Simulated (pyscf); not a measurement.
GeH₃• + ethylene (H₂C=CH₂) → •H₂C–CH₂–GeH₃ (addition; doublet surface; none broken, C–Ge formed). Single points on ωB97X-D3(BJ)/def2-SVP structures (PySCF, gas phase). Energies in kcal/mol from the separated reactants.

| level | barrier | reaction energy |
|---|---|---|
| PBE/def2-TZVP | -1.0 | -14.4 |
| r²SCAN/def2-TZVP | -1.3 | -18.0 |
| PBE0-D3(BJ)/def2-TZVP | … | … |
| M06-2X/def2-TZVP | … | -12.3 |
| ωB97M-D3(BJ)/def2-TZVP | 1.8 | -13.2 |
| HF/def2-TZVP | 7.0 | -11.7 |

Q: Fill in the missing entries.

A: 
- PBE0-D3(BJ)/def2-TZVP, barrier: -1.4
- PBE0-D3(BJ)/def2-TZVP, reaction energy: -18.7
- M06-2X/def2-TZVP, barrier: 1.2

At PBE, r²SCAN, PBE0-D3(BJ) this geometry lies under the separated reactants. A saddle can do so where a loosely bound complex comes first, as it does at ωB97X-D3(BJ)/def2-SVP, the level that the saddle was optimised at; the other levels' own saddles were not sought. •H₂C–CH₂–GeH₃ lies 25.0 kcal/mol over its isomer H₃C–GeH•–CH₃ (electronic energy, ωB97M-D3(BJ)/def2-TZVP). This is the saddle that the search found; another between the same sides may lie lower. Elements up to Kr have no core potential and no relativistic terms here.
